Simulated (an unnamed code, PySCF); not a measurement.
Complex: C2H4 (SMILES C=C) (first 6 atoms) with C2H4 (SMILES C=C); geometry from B3LYP-D3(BJ)/def2-TZVP.
(charge 0, multiplicity 1):
```xyz
12

C      0.7226     0.1054     0.5433
C     -0.5615    -0.2180     0.4987
H      1.3121     0.2184    -0.3585
H      1.2377     0.2709     1.4817
H     -1.1537    -0.3316     1.3985
H     -1.0740    -0.3826    -0.4415
C     -0.2415     0.6980     4.2529
C      0.0812    -0.5859     4.3049
H     -0.3414     1.2242     3.3113
H     -0.4193     1.2765     5.1515
H      0.1804    -1.1095     5.2482
H      0.2595    -1.1671     3.4083
```

Basis-set superposition error: the interaction energy with monomers in their own basis, and in the dimer's basis (counterpoise).

Run with the unnamed code (Gaussian basis) for Hartree–Fock, density functionals and correlated methods; PySCF for 6-31G* rows, M06-2X. Each number belongs to the level named beside it.

```
level                  uncorrected (meV)  counterpoise (meV)  difference
---------------------  -----------------  ------------------  ----------
HF/6-31G*                           -2.6                29.2        31.8
PBE/def2-TZVPPD                    -18.5               -15.6         2.9
r2SCAN/def2-TZVPPD                 -39.0               -36.7         2.4
B3LYP/def2-TZVPPD                   15.5                18.1         2.6
M06-2X/def2-TZVPPD                 -61.4               -59.0         2.4
CAM-B3LYP/def2-TZVPPD              -14.4               -11.9         2.5
wB97X-V/def2-TZVPPD                -61.8               -59.7         2.1
B2PLYP/def2-TZVPPD                 -20.6               -13.6         7.0
MP2/6-31G*                         -57.1                -7.1        50.1
SCS-MP2/aug-cc-pVDZ                -71.2               -30.8        40.4
```

The error is largest for MP2/6-31G* (50.1 meV) and smallest for wB97X-V/def2-TZVPPD (2.1 meV).

The unnamed code is an electronic-structure program.
